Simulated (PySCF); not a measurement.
# 1-hexen-4-yne: a tour of settings

Which settings matter for 1-hexen-4-yne (`C=CCC#CC`)?

Computed with PySCF 2.14.0, with density-fitted response routines of our own, on a single molecule in the gas phase. Atoms count from 0, in the outputs and in this text.

## Step 1: The starting structure

14 atoms, charge 0, multiplicity 1; geometry from: GFN2-xTB.

Bonds of the start (Å): C0–C1 1.32, C1–C2 1.50, C2–C3 1.45, C3–C4 1.20, C4–C5 1.45, C0–H6 1.08, C0–H7 1.08, C1–H8 1.08, C2–H9 1.10, C2–H10 1.09, C5–H11 1.09, C5–H12 1.09, C5–H13 1.09.

## Step 2: Nuclear shieldings: PBE0/pcSseg-1

Job settings and geometry (Å):

```
{"job": {"kind": "nmr", "xc": "PBE0", "basis": "pcSseg-1"}, "charge": 0, "multiplicity": 1}
C     -2.785787    -0.169939    -0.105494
C     -1.791308     0.684266     0.037648
C     -0.680470     0.855899    -0.956628
C      0.602442     0.553574    -0.343094
C      1.645946     0.301162     0.188765
C      2.918148    -0.007834     0.806721
H     -2.865555    -0.808499    -0.970872
H     -3.565209    -0.267414     0.631113
H     -1.721740     1.312312     0.916445
H     -0.661312     1.893392    -1.309940
H     -0.834612     0.198176    -1.816736
H      2.757649    -0.438602     1.794792
H      3.465770    -0.725060     0.195385
H      3.515360     0.898119     0.909728
```

With the program's defaults for keys left out, this is: GIAO PBE0/pcSseg-1 NMR shielding, non-relativistic, gas phase.

The run is started by

```sh
$ OMP_NUM_THREADS=1 python probes_run.py task.json out
```

The driver reads the jobs from task.json and runs them one after another.

Output:

```text
coarse grid: 11480 points
cycle   1  E = -232.9620573142  dE =  7.057e-01  |g| = 4.013e-01  |ddm| = 3.728e+00
cycle   2  E = -232.9728268482  dE = -1.077e-02  |g| = 3.532e-01  |ddm| = 9.817e-01
cycle   3  E = -233.0064774710  dE = -3.365e-02  |g| = 3.528e-02  |ddm| = 4.370e-01
cycle   4  E = -233.0065282320  dE = -5.076e-05  |g| = 3.195e-02  |ddm| = 4.968e-02
cycle   5  E = -233.0067754841  dE = -2.473e-04  |g| = 7.670e-03  |ddm| = 2.854e-02
cycle   6  E = -233.0067866551  dE = -1.117e-05  |g| = 3.552e-03  |ddm| = 7.919e-03
cycle   7  E = -233.0067896952  dE = -3.040e-06  |g| = 5.749e-04  |ddm| = 2.851e-03
final grid: 110224 points
cycle   8  E = -233.0442857270  dE = -2.794e-05  |g| = 6.923e-03  |ddm| = 4.171e-02
cycle   9  E = -233.0442852256  dE =  5.014e-07  |g| = 7.163e-03  |ddm| = 1.392e-02
cycle  10  E = -233.0442983020  dE = -1.308e-05  |g| = 9.493e-04  |ddm| = 6.664e-03
cycle  11  E = -233.0442985205  dE = -2.186e-07  |g| = 1.627e-04  |ddm| = 7.906e-04
cycle  12  E = -233.0442985259  dE = -5.319e-09  |g| = 7.382e-05  |ddm| = 1.965e-04
cycle  13  E = -233.0442985270  dE = -1.167e-09  |g| = 2.992e-05  |ddm| = 8.199e-05
cycle  14  E = -233.0442985272  dE = -2.047e-10  |g| = 8.583e-06  |ddm| = 2.764e-05
converged SCF energy = -233.0442985272

GIAO shielding tensors (ppm)
atom      isotropic    diamagn.    paramagn.     s11        s22        s33       span
  0 C       65.229     254.059    -188.830    -45.622     84.019    157.288    202.910
  1 C       42.705     257.211    -214.506    -79.842     53.567    154.390    234.233
  2 C      158.237     249.635     -91.397    145.706    155.805    173.200     27.494
  3 C      104.073     266.022    -161.948     16.198     19.258    276.764    260.566
  4 C      102.884     266.583    -163.699     19.430     25.280    263.940    244.511
  5 C      182.094     253.415     -71.321    174.845    175.152    196.285     21.440
  6 H       26.386      31.492      -5.106     23.089     25.792     30.277      7.189
  7 H       26.467      29.247      -2.780     23.689     25.497     30.216      6.527
  8 H       25.596      31.953      -6.357     23.141     25.114     28.533      5.392
  9 H       28.575      28.849      -0.274     24.002     27.714     34.008     10.006
 10 H       28.851      31.538      -2.687     24.702     28.362     33.489      8.787
 11 H       29.759      30.668      -0.910     24.591     28.235     36.450     11.860
 12 H       29.745      29.022       0.723     24.584     28.005     36.646     12.062
 13 H       29.762      27.504       2.258     24.639     27.975     36.672     12.033
```

It took 13 s on 1 thread of Intel Xeon Platinum 8488C, shared host; peak memory 0.68 GiB.

Shifts follow as δ = σ(reference) − σ, with reference shieldings (ppm) from runs at the same level and on the same kind of geometry: 1H TMS 31.72, 13C TMS 186.9. The references are single molecules in the gas phase. Atoms listed in one row are averaged.

| atoms | environment | σ (ppm) | δ (ppm) | δ scaled to CDCl3 |
| --- | --- | --- | --- | --- |
| C1 | alkene CH | 42.7 | 144.2 | 138.8 |
| C0 | terminal =CH2 carbon | 65.2 | 121.7 | 116.9 |
| C4 | alkyne carbon | 102.9 | 84.0 | 80.1 |
| C3 | alkyne carbon | 104.1 | 82.9 | 78.9 |
| C2 | allylic sp3 CH2 | 158.2 | 28.7 | 26.1 |
| C5 | propargylic methyl carbon | 182.1 | 4.8 | 2.8 |
| H8 | hydrogen on an alkene CH | 25.60 | 6.12 | 5.88 |
| H6 | hydrogen on a terminal =CH2 carbon | 26.39 | 5.33 | 5.13 |
| H7 | hydrogen on a terminal =CH2 carbon | 26.47 | 5.25 | 5.05 |
| H9, H10 | hydrogen on an allylic sp3 CH2 | 28.71 | 3.00 | 2.94 |
| H11, H12, H13 | hydrogen on a propargylic methyl carbon | 29.76 | 1.96 | 1.95 |

The scaled column applies a straight-line fit of computed shieldings to shifts measured in CDCl3 (root-mean-square error 0.16 ppm for H, 1.9 ppm for C).

The run also stored atomic charges by several schemes (e):

| atoms | Mulliken | IAO | Hirshfeld | ESP fit |
| --- | --- | --- | --- | --- |
| C0 | -0.15 | -0.32 | -0.11 | -0.53 |
| C1 | -0.23 | -0.12 | -0.03 | -0.02 |
| C2 | -0.16 | -0.27 | -0.05 | -0.11 |
| C3 | -0.08 | -0.07 | -0.07 | -0.20 |
| C4 | -0.26 | -0.06 | -0.06 | 0.05 |
| C5 | -0.19 | -0.43 | -0.10 | -0.50 |

Mayer bond orders: C0–C1 1.99, C1–C2 1.05, C2–C3 1.08, C3–C4 2.62, C4–C5 1.22.

## Step 3: TDDFT and polarisability: PBE0/def2-SVPD

Same as in step 2 but for these lines:

```diff
@@ -1,2 +1,2 @@
-{"job": {"kind": "nmr", "xc": "PBE0", "basis": "pcSseg-1"}, "charge": 0, "multiplicity": 1}
+{"job": {"kind": "uv", "xc": "PBE0", "basis": "def2-SVPD", "nstates": 6, "ntriplets": 2}, "charge": 0, "multiplicity": 1}
 C     -2.785787    -0.169939    -0.105494
```

Method: TDDFT PBE0/def2-SVPD, vertical, gas phase, core orbitals frozen in the response.

Output:

```text
coarse grid: 11480 points
cycle   1  E = -232.8354842856  dE =  6.533e-01  |g| = 3.804e-01  |ddm| = 7.998e+00
cycle   2  E = -232.8444868312  dE = -9.003e-03  |g| = 3.385e-01  |ddm| = 2.710e+00
cycle   3  E = -232.8771264498  dE = -3.264e-02  |g| = 3.472e-02  |ddm| = 1.361e+00
cycle   4  E = -232.8772223796  dE = -9.593e-05  |g| = 2.923e-02  |ddm| = 1.210e-01
cycle   5  E = -232.8774293468  dE = -2.070e-04  |g| = 8.283e-03  |ddm| = 5.200e-02
cycle   6  E = -232.8774440532  dE = -1.471e-05  |g| = 3.213e-03  |ddm| = 2.437e-02
cycle   7  E = -232.8774465699  dE = -2.517e-06  |g| = 6.170e-04  |ddm| = 6.796e-03
final grid: 110224 points
cycle   8  E = -232.9142942957  dE = -2.755e-05  |g| = 6.650e-03  |ddm| = 1.446e-01
cycle   9  E = -232.9142935305  dE =  7.652e-07  |g| = 6.958e-03  |ddm| = 3.757e-02
cycle  10  E = -232.9143063231  dE = -1.279e-05  |g| = 9.849e-04  |ddm| = 1.838e-02
cycle  11  E = -232.9143065640  dE = -2.409e-07  |g| = 1.568e-04  |ddm| = 1.646e-03
cycle  12  E = -232.9143065677  dE = -3.758e-09  |g| = 1.004e-04  |ddm| = 5.108e-04
cycle  13  E = -232.9143065700  dE = -2.258e-09  |g| = 3.622e-05  |ddm| = 2.011e-04
cycle  14  E = -232.9143065703  dE = -3.311e-10  |g| = 6.416e-06  |ddm| = 7.348e-05
converged SCF energy = -232.9143065703

Static polarisability (au): isotropic 72.981, principal 56.195 60.027 102.720

Singlet excitations
state   eV       nm        f      main configurations
  1   6.2076    199.7   0.00077   H-1->L 0.88
  2   6.3671    194.7   0.07661   H->L 0.84
  3   6.8050    182.2   0.00262   H-1->L+1 0.42, H->L+3 0.20, H->L+1 0.19
  4   6.8392    181.3   0.00699   H->L+1 0.62, H-1->L+1 0.33
  5   6.8753    180.3   0.00232   H->L+3 0.41, H-1->L+1 0.21, H->L+1 0.14
  6   7.1140    174.3   0.00114   H->L+2 0.27, H-1->L+3 0.27, H->L+5 0.11

Triplet excitations (Tamm-Dancoff, eV): 4.4752 5.4100
```

Wall time 18 s (1 thread of Intel Xeon Platinum 8488C, shared host); peak memory 0.74 GiB.

The orbitals next to the gap, with their largest atomic shares:

| orbital | eV | atoms |
| --- | --- | --- |
| HOMO−3 | -10.05 | C1 24 %, C0 23 %, H8 13 % |
| HOMO−2 | -7.77 | C0 32 %, C1 32 %, C2 9 % |
| HOMO−1 | -7.22 | C4 37 %, C3 37 %, C5 8 % |
| HOMO | -7.19 | C4 32 %, C3 31 %, C1 9 % |
| LUMO | 0.25 | C0 32 %, C1 32 %, C2 6 % |
| LUMO+1 | 0.82 | C5 24 %, C4 18 %, C3 12 % |
| LUMO+2 | 1.20 | C0 18 %, C5 14 %, C2 11 % |

With each of the 6 states as a Gaussian band of 0.4 eV half-width at 1/e, the curve within the window shown has maxima at 194 nm (ε 3,300) L/(mol cm). Beyond the last state computed it falls off for lack of states. The curve at chosen wavelengths:

| nm | ε (L/mol/cm) |
| --- | --- |
| 167 | 91 |
| 169 | 155 |
| 171 | 244 |
| 173 | 365 |
| 175 | 521 |
| 178 | 836 |
| 180 | 1113 |
| 182 | 1449 |
| 184 | 1834 |
| 186 | 2245 |
| 188 | 2639 |
| 190 | 2968 |
| 192 | 3185 |
| 195 | 3235 |
| 197 | 3081 |
| 199 | 2802 |
| 201 | 2439 |
| 203 | 2036 |
| 205 | 1633 |
| 207 | 1261 |
| 209 | 940 |
| 212 | 568 |
| 214 | 391 |
| 216 | 261 |
| 218 | 170 |
| 220 | 108 |

Ground-state properties from the same run:

| property | computed |
| --- | --- |
| dipole moment (D) | 0.37 |
| polarisability (Å³) | 10.81 |
| HOMO–LUMO gap (eV) | 7.43 |
| −ε(HOMO) (eV) | 7.19 |

## Step 4: Ultraviolet spectrum: LC-wPBE/def2-SVPD

Same as in step 3 but for these lines:

```diff
@@ -1,2 +1,2 @@
-{"job": {"kind": "uv", "xc": "PBE0", "basis": "def2-SVPD", "nstates": 6, "ntriplets": 2}, "charge": 0, "multiplicity": 1}
+{"job": {"kind": "uv", "xc": "LC-wPBE", "basis": "def2-SVPD", "nstates": 12, "ntriplets": 0, "tda": true, "scf": {"aux": "def2-universal-jkfit"}}, "charge": 0, "multiplicity": 1}
 C     -2.785787    -0.169939    -0.105494
```

Method: TDA LC-wPBE/def2-SVPD, vertical, gas phase, core orbitals frozen in the response.

Output:

```text
final grid: 110224 points
cycle   1  E = -233.0099126917  dE =  9.719e-01  |g| = 2.967e-01  |ddm| = 8.436e+00
cycle   2  E = -233.0345982040  dE = -2.469e-02  |g| = 1.468e-01  |ddm| = 2.763e+00
cycle   3  E = -233.0396744811  dE = -5.076e-03  |g| = 4.435e-02  |ddm| = 4.761e-01
cycle   4  E = -233.0401876474  dE = -5.132e-04  |g| = 1.851e-02  |ddm| = 2.296e-01
cycle   5  E = -233.0402697123  dE = -8.206e-05  |g| = 4.755e-03  |ddm| = 5.433e-02
cycle   6  E = -233.0402754513  dE = -5.739e-06  |g| = 1.776e-03  |ddm| = 1.913e-02
cycle   7  E = -233.0402763120  dE = -8.607e-07  |g| = 4.647e-04  |ddm| = 5.143e-03
cycle   8  E = -233.0402763840  dE = -7.200e-08  |g| = 1.123e-04  |ddm| = 2.155e-03
cycle   9  E = -233.0402763907  dE = -6.729e-09  |g| = 3.269e-05  |ddm| = 7.583e-04
cycle  10  E = -233.0402763913  dE = -6.244e-10  |g| = 8.905e-06  |ddm| = 1.815e-04
converged SCF energy = -233.0402763913

Static polarisability (au): isotropic 70.244, principal 54.833 58.465 97.435

Singlet excitations
state   eV       nm        f      main configurations
  1   6.7656    183.3   0.00022   H-1->L+6 0.18, H-1->L+1 0.17, H-1->L+5 0.17
  2   7.0778    175.2   0.01879   H-1->L+5 0.27, H->L+1 0.17, H->L+6 0.14
  3   7.1360    173.7   0.00040   H->L+5 0.45
  4   7.5838    163.5   0.00958   H-1->L 0.70, H-1->L+1 0.09
  5   7.6270    162.6   0.03022   H->L 0.66, H->L+1 0.08
  6   8.0660    153.7   0.20669   H->L+1 0.34, H-3->L+1 0.14, H->L+2 0.10
  7   8.2037    151.1   0.19786   H-2->L 0.37, H-2->L+2 0.26, H->L+2 0.11
  8   8.2660    150.0   0.35368   H-2->L+1 0.37, H-1->L+1 0.15
  9   8.6400    143.5   0.08347   H-1->L+1 0.29, H-2->L+1 0.16, H-1->L+6 0.09
 10   8.8170    140.6   0.00167   H->L+4 0.26, H-2->L+4 0.25, H->L+2 0.16
 11   8.8625    139.9   0.00300   H-1->L+2 0.41, H-1->L+3 0.23
 12   8.9461    138.6   0.02593   H->L+3 0.25, H->L+2 0.19, H->L+1 0.11
```

Run time: 24 s. Hardware: 1 thread of Intel Xeon Platinum 8488C, shared host; peak memory 0.8 GiB.

Key values: HOMO -9.93 eV, LUMO 2.42 eV; lowest singlet 6.77 eV.

## Step 5: Nuclear shieldings: PBE0/6-31G-J

Same as in step 4 but for these lines:

```diff
@@ -1,2 +1,2 @@
-{"job": {"kind": "uv", "xc": "LC-wPBE", "basis": "def2-SVPD", "nstates": 12, "ntriplets": 0, "tda": true, "scf": {"aux": "def2-universal-jkfit"}}, "charge": 0, "multiplicity": 1}
+{"job": {"kind": "nmr", "xc": "PBE0", "basis": "6-31G-J", "pop": false}, "charge": 0, "multiplicity": 1}
 C     -2.785787    -0.169939    -0.105494
```

Method: GIAO PBE0/6-31G-J NMR shielding, non-relativistic, gas phase.

Output:

```text
coarse grid: 11480 points
cycle   1  E = -233.0760292173  dE =  7.265e-01  |g| = 3.487e-01  |ddm| = 3.705e+00
cycle   2  E = -233.0866292005  dE = -1.060e-02  |g| = 2.970e-01  |ddm| = 8.747e-01
cycle   3  E = -233.1108153197  dE = -2.419e-02  |g| = 3.750e-02  |ddm| = 3.906e-01
cycle   4  E = -233.1107657633  dE =  4.956e-05  |g| = 4.017e-02  |ddm| = 8.191e-02
cycle   5  E = -233.1111745786  dE = -4.088e-04  |g| = 7.543e-03  |ddm| = 4.613e-02
cycle   6  E = -233.1111877415  dE = -1.316e-05  |g| = 1.985e-03  |ddm| = 9.366e-03
cycle   7  E = -233.1111886085  dE = -8.670e-07  |g| = 6.761e-04  |ddm| = 2.759e-03
final grid: 110224 points
cycle   8  E = -233.0584640265  dE = -8.845e-05  |g| = 8.025e-03  |ddm| = 3.731e-02
cycle   9  E = -233.0584651101  dE = -1.084e-06  |g| = 7.169e-03  |ddm| = 1.568e-02
cycle  10  E = -233.0584781880  dE = -1.308e-05  |g| = 1.140e-03  |ddm| = 9.289e-03
cycle  11  E = -233.0584784189  dE = -2.309e-07  |g| = 6.234e-04  |ddm| = 1.650e-03
cycle  12  E = -233.0584785085  dE = -8.961e-08  |g| = 1.793e-04  |ddm| = 7.163e-04
cycle  13  E = -233.0584785161  dE = -7.575e-09  |g| = 4.457e-05  |ddm| = 2.273e-04
cycle  14  E = -233.0584785166  dE = -5.086e-10  |g| = 5.618e-06  |ddm| = 5.249e-05
converged SCF energy = -233.0584785166

GIAO shielding tensors (ppm)
atom      isotropic    diamagn.    paramagn.     s11        s22        s33       span
  0 C       71.888     256.074    -184.186    -34.954     86.804    163.814    198.768
  1 C       52.630     253.248    -200.618    -67.436     60.591    164.735    232.171
  2 C      165.361     238.774     -73.412    152.456    163.127    180.501     28.045
  3 C      113.642     281.349    -167.707     31.664     32.557    276.707    245.043
  4 C      112.495     278.826    -166.331     32.685     38.103    266.697    234.012
  5 C      187.816     244.510     -56.694    180.708    181.392    201.348     20.639
  6 H       27.560      31.635      -4.075     24.463     27.025     31.191      6.728
  7 H       27.673      29.541      -1.868     24.883     27.055     31.080      6.197
  8 H       26.692      30.429      -3.737     24.857     26.192     29.028      4.170
  9 H       29.845      28.512       1.333     25.224     29.061     35.250     10.026
 10 H       30.070      30.029       0.041     25.809     29.587     34.813      9.004
 11 H       31.164      29.354       1.810     26.235     29.715     37.543     11.309
 12 H       31.170      28.718       2.453     26.221     29.527     37.764     11.543
 13 H       31.177      28.354       2.823     26.270     29.477     37.785     11.514
```

Wall time 8.4 s (1 thread of Intel Xeon Platinum 8488C, shared host); peak memory 0.52 GiB.

Key values: σ C1 52.6, C0 71.9, C4 112.5, C3 113.6, H8 26.69, H6 27.56 ppm.

[end of part 1 of 2]
